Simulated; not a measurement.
Input file:

```yaml
crystal:
  periodic: [false, false, false]
  atoms:
    - {symbol: C, position_ang: [0.000000, 0.000000, 0.000000]}
    - {symbol: P, position_ang: [0.000000, 0.000000, 2.796000]}
basis:
  gaussian: {orbitals: 6-31G}
magnetization: {spin_polarized: true, initial_magnetization: 1}
hamiltonian: {xc: {name: r2SCAN}}
correlation: {method: ccsdt_q, electrons: outside_noble_gas}
accuracy: high
```

```sh
$ dft run in.yaml --threads 1 --pin off --events-out ev --progress --plain --max-ram 2393MiB
```

Output:

```
444 factors; integrals over basis functions are off by at most 3.4e-9 eV
mean field evaluation 1: about -10311.5777 eV, gradient 1.4e1 eV
mean field evaluation 2: about -10311.5797 eV, gradient 1.4e1 eV
mean field evaluation 4: about -10308.8761 eV, gradient 2.6e1 eV
mean field evaluation 8: about -10313.6650 eV, gradient 1.5e0 eV
mean field evaluation 16: about -10313.9442 eV, gradient 5.9e-9 eV
mean field evaluation 32: about -10314.5597 eV, gradient 3.9e-5 eV
mean field evaluation 64: about -10311.5777 eV, gradient 1.4e1 eV
mean field evaluation 96: about -10314.5596 eV, gradient 6.7e-2 eV
mean field evaluation 128: about -10313.7395 eV, gradient 3.4e-2 eV
mean field evaluation 160: about -10314.3535 eV, gradient 1.2e-6 eV
...
cycle 108  -2.64273272 eV  change   1.3e-10 eV  update  2.8e-10
cycle 109  -2.64273272 eV  change   2.0e-10 eV  update  2.4e-10
cycle 110  -2.64273272 eV  change   3.2e-11 eV  update  2.2e-10
cycle 111  -2.64273272 eV  change   9.2e-11 eV  update  1.9e-10
cycle 112  -2.64273272 eV  change   3.9e-11 eV  update  1.8e-10
cycle 113  -2.64273272 eV  change   3.2e-11 eV  update  1.5e-10
cycle 114  -2.64273272 eV  change   6.6e-11 eV  update  1.4e-10
cycle 115  -2.64273272 eV  change   4.1e-11 eV  update  1.2e-10
cycle 116  -2.64273272 eV  change   8.5e-11 eV  update  1.1e-10
cycle 117  -2.64273272 eV  change   8.3e-11 eV  update  9.8e-11
perturbative correction -0.01357422 eV, -0.0004988436 hartree
Total energy: -10297.68098831 eV, -378.4327963015 hartree
```

Ran on 1 thread of AMD EPYC 9B14, shared host: 29 s wall, 0.18 GiB peak host memory.
